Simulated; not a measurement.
Reactions of C$_{2}$H$_{7}$NS$_{2}$ (`CC(N)(S)S`).

Program: an electronic-structure code. Geometries: PBE0-D4/def2-TZVP. ΔE: electronic, gas phase. CCSD(T)/CBS is the MP2 limit (def2-TZVPP, def2-QZVPP) plus CCSD(T) − MP2 in def2-TZVPP, frozen cores. This one scheme is used for every species, atoms too. DFT in def2-TZVPP. B3LYP here is the variant with VWN-RPA as its local correlation; programs differ in this. No spin–orbit coupling; open shells (•) take unrestricted orbitals. Spin–orbit coupling would lower the free atoms: a little for C, S. Each species was taken in one conformer, which may not be the lowest.

```tsv
reaction	CCSD(T)/CBS(def2) (kJ/mol)
`CC(N)(S)S` → 2 C• + 7 H• + N• + 2 S•	4171
`CC(N)(S)S` + H₂ → `CC(N)S` + H₂S	-61
`CC(N)(S)S` + H₂O → `CC(N)(O)S` + H₂S	?
`CC(N)(S)S` + H₂O → `CC(O)(S)S` + NH₃	7
`CC(N)(S)S` + H–F → `CC(F)(S)S` + NH₃	17
```

(1) Fill in the missing values. (Estimate.)

Largest T1 diagnostic: 0.012, for `CC(F)(S)S`.

Answers

(1) The calculation gave: `CC(N)(S)S` + H₂O → `CC(N)(O)S` + H₂S: +4.2 kJ/mol.

Wall times of runs on species here: CCSD(T)/def2-TZVPP single point (10 runs), 0.1 s to 7.8 min each. They ran on 2 to 4 threads of various AMD EPYC, Arm Neoverse and Intel Xeon processors (where recorded). Some shared hosts; development build.
